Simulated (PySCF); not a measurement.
## A series of derivatives of formaldehyde

Parent skeleton `[CH2:1]=[O:2]`; one hydrogen on atom 1 is replaced by X. Hydrogens on one atom are averaged.

- shielding tensors at PBE0/pcSseg-1 (GIAO)
- coordinates at the GFN2-xTB level
- run in PySCF
- no relativistic terms, no solvent, a single conformation, equivalent nuclei averaged

Scale: $^{13}$C, $^{1}$H vs TMS; H2O for $^{17}$O (reference shieldings calculated alike).

Parent (X = H): C1 198.8, O2 797.2, H(C1) 10.06 ppm. Effects are Δδ = δ(X) − δ(H), positive for deshielding.

**Question.** Give Δδ (ppm) for X = N(SiH3)2, CH2CF3, iPr, OSiH3, cPent, NHSiH3, NMe2, N-pyrrolyl, allyl.

**Answer.** 
```csv
X,SMILES,C1,O2,H(C1)
N(SiH3)2,O=CN([SiH3])[SiH3],-24.8,-331.0,-1.78
CH2CF3,O=CCC(F)(F)F,-1.1,-64.6,-0.05
iPr,CC(C)C=O,+11.0,-108.8,-0.45
OSiH3,O=CO[SiH3],-33.6,-333.8,-1.95
cPent,O=CC1CCCC1,+6.6,-138.2,-0.15
NHSiH3,O=CN[SiH3],-30.3,-345.3,-1.57
NMe2,CN(C)C=O,-36.8,-385.1,-2.11
N-pyrrolyl,O=Cn1cccc1,-36.7,-301.4,-1.16
allyl,C=CCC=O,+4.3,-86.1,-0.46
```

**Question.** Which position responds most, and to which substituents?

**Answer.** O2: from -385.1 ppm with NMe2 to -64.6 ppm with CH2CF3.

Unscaled 17O shifts of doubly bonded oxygen tend to come out too high, by tens of ppm or more. Experimental scales use liquid or dissolved standards, which lie at an offset from isolated H2O (liquid H2O: subtract about 36 ppm).

Run times: 10 timed runs behind this (PBE0/pcSseg-1 NMR shielding; inputs of 4 to 17 atoms) needed 1.8 to 23 s of wall time each (median 10 s), on one thread (processor not recorded).
